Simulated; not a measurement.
Molecule: pyridine, C5H5N, net charge 0, singlet state. 
Geometry from a B3LYP-D3(BJ)/def2-TZVP optimisation:
SMILES: c1ccncc1
```xyz
11

N     -0.0083    -0.0086     1.4115
C      0.0081     0.0084    -1.3785
C     -0.0095     1.1349     0.7265
C      0.0010    -1.1436     0.7127
C      0.0094    -1.1892    -0.6767
C     -0.0015     1.1973    -0.6623
H      0.0145     0.0150    -2.4610
H     -0.0171     2.0459     1.3156
H      0.0018    -2.0618     1.2907
H      0.0168    -2.1411    -1.1908
H     -0.0029     2.1554    -1.1648
```
Charge 0, spin multiplicity 1.

Basis-set convergence of Hartree-Fock and MP2 correlation energies (hartree) with the program. Correlated levels leave the core frozen unless marked. Spin-orbit coupling is left out. Non-relativistic.

The Hartree-Fock reference is unstable (checked in the largest basis), which strains HF and MP2. 

| basis | functions | E(HF) | E(corr, MP2) |
|---|---|---|---|
| cc-pVDZ | 109 | -246.71543 | -0.80703 |
| cc-pVTZ | 250 | … | … |

Question: Complete the blanks.

Answer: 
- cc-pVTZ, E(HF): -246.77704
- cc-pVTZ, E(corr, MP2): -0.98294
